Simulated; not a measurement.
The input, for the program:

```yaml
crystal:
  periodic: [false, false, false]
  atoms:
    - {symbol: O, position_ang: [0.000000, 0.000000, 0.000000]}
    - {symbol: O, position_ang: [0.000000, 0.000000, 1.618000]}
basis:
  gaussian: {orbitals: STO-3G, fitting: {mean_field: def2-universal-jkfit}}
total_charge: 1
magnetization: {spin_polarized: true, initial_magnetization: 3}
correlation: {method: bccd, electrons: outside_noble_gas}
```

```sh
$ dft run in.yaml --threads 1 --pin off --events-out ev --progress --plain --max-ram 2393MiB
```

Output:

```
154 factors; integrals over basis functions are off by at most 5.1e-3 eV
mean field evaluation 1: about -4005.0188 eV, gradient 1.8e0 eV
mean field evaluation 2: about -4005.0430 eV, gradient 7.1e-1 eV
mean field evaluation 4: about -4005.0499 eV, gradient 3.7e-4 eV
mean field evaluation 8: about -4005.0499 eV, gradient 1.5e-5 eV
mean field evaluation 16: about -4006.9007 eV, gradient 1.7e0 eV
mean field evaluation 32: about -4006.8890 eV, gradient 2.3e0 eV
mean field evaluation 64: about -4006.6753 eV, gradient 1.5e0 eV
mean field evaluation 96: about -4006.5606 eV, gradient 2.2e0 eV
mean field evaluation 128: about -4006.9860 eV, gradient 2.6e-2 eV
mean field evaluation 160: about -4005.9607 eV, gradient 1.8e-2 eV
...
cycle  12  -2.25851561 eV  change    5.5e-4 eV  update   3.7e-4
cycle  13  -2.25949785 eV  change   -9.8e-4 eV  update   2.4e-4
cycle  14  -2.25923263 eV  change    2.7e-4 eV  update   1.5e-4
cycle  15  -2.25894331 eV  change    2.9e-4 eV  update   1.0e-4
cycle  16  -2.25887009 eV  change    7.3e-5 eV  update   6.9e-5
cycle  17  -2.25899109 eV  change   -1.2e-4 eV  update   4.1e-5
cycle  18  -2.25902101 eV  change   -3.0e-5 eV  update   1.5e-5
cycle  19  -2.25899779 eV  change    2.3e-5 eV  update   7.8e-6
cycle  20  -2.25897778 eV  change    2.0e-5 eV  update   4.2e-6
cycle  21  -2.25897991 eV  change   -2.1e-6 eV  update   2.2e-6
WARN: the results are in doubt because among natural orbitals full CI differs from the method by -0.108 eV
Total energy: -4009.24498078 eV, -147.3370354797 hartree
In doubt: among natural orbitals full CI differs from the method by -0.108 eV
```

Ran on 1 thread of Arm Neoverse V2, shared host: 0.54 s wall, 0.06 GiB peak host memory.
